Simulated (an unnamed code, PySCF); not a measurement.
Wanted: the gas-phase enthalpy of formation of C1CC2=C1CC2 at 298 K. Reaction (SMILES): C1CC2=C1CC2 + 8 C (CH4) → C=C (C2H4) [ethene] + 6 CC (C2H6) [ethane]; bond separation energy.

Structures are relaxed separately at B3LYP-D3(BJ)/def2-TZVP in the unnamed code, one conformer each, not searched for the lowest. Valence correlation only, unless marked. UHF or UKS for open shells. No spin-orbit coupling. No relativistic terms. Basis-set limits of correlation are two-point, X^-3; Hartree-Fock from the larger set. [CCSD(T)-MP2]/basis is that difference in the basis named. Thermal terms are rigid-rotor harmonic-oscillator values from B3LYP-D3(BJ) frequencies (unnamed code or PySCF) at 298.15 K and 1 atm. 1 Eh = 627.5095 kcal/mol. PBE is always shown; the other two functionals were drawn at random. The atomisation route leaves out scalar relativity and anharmonic zero-point terms, the atoms' spin-orbit terms, and in the frozen-core level the core correlation. Atomic data: G2/97 table in ASE.

Tabulated enthalpies of formation of the partners: C (CH4) -17.8 kcal/mol, ATcT 1.112; C=C (C2H4) 12.6 kcal/mol, ATcT 1.112; CC (C2H6) -20.0 kcal/mol, ATcT 1.112.

| level | computed ΔH of the reaction (kcal/mol) | ΔHf by atomisation and measured atoms (kcal/mol) |
|---|---|---|
| PBE/def2-TZVPD (unnamed code) | -52.7 | 52.9 |
| wB97M-V/def2-TZVPD (unnamed code) | -57.3 | 88.6 |
| wB97X-V/def2-TZVPD (unnamed code) | -59.2 | 90.5 |
| RI-MP2/CBS(cc-pVTZ,cc-pVQZ)+[CCSD(T)-MP2]/cc-pVTZ (unnamed code) | -57.1 | 94.1 |

**Question.** Derive ΔHf from the reaction at each level, and compare how far the levels part by the two routes.

**Answer.** 
The partners sum to 35.0 kcal/mol (products minus other reactants), so ΔHf = (35.0 - ΔH):
- PBE/def2-TZVPD: 87.7
- wB97M-V/def2-TZVPD: 92.3
- wB97X-V/def2-TZVPD: 94.2
- RI-MP2/CBS(cc-pVTZ,cc-pVQZ)+[CCSD(T)-MP2]/cc-pVTZ: 92.1
All levels span 6.5 kcal/mol by the reaction and 41.2 by atomisation; without PBE they span 2.1 and 5.5. The target has no sound value in the tables used.
